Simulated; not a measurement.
1T (CdI2-type) TaSe₂ (undistorted form, which takes a superstructure on cooling) was calculated with PBE-D3(BJ) (plane waves, PAW).

Settings: plane-wave cutoff 500 eV, scalar-relativistic PAW data made under PBE.

Computed at the level's own relaxed cell.

**Question.** Give the computed volume per atom, equilibrium lattice constant a and c axis length.

**Answer.** 
volume per atom: 20.99 Å³/atom
equilibrium lattice constant a: 3.440 Å
c axis length: 6.145 Å

Note: the relaxation could not lower the start's symmetry, so the cell can be a saddle point above a distorted one.

Spin–orbit coupling is not included.

Computed values are for the static lattice.
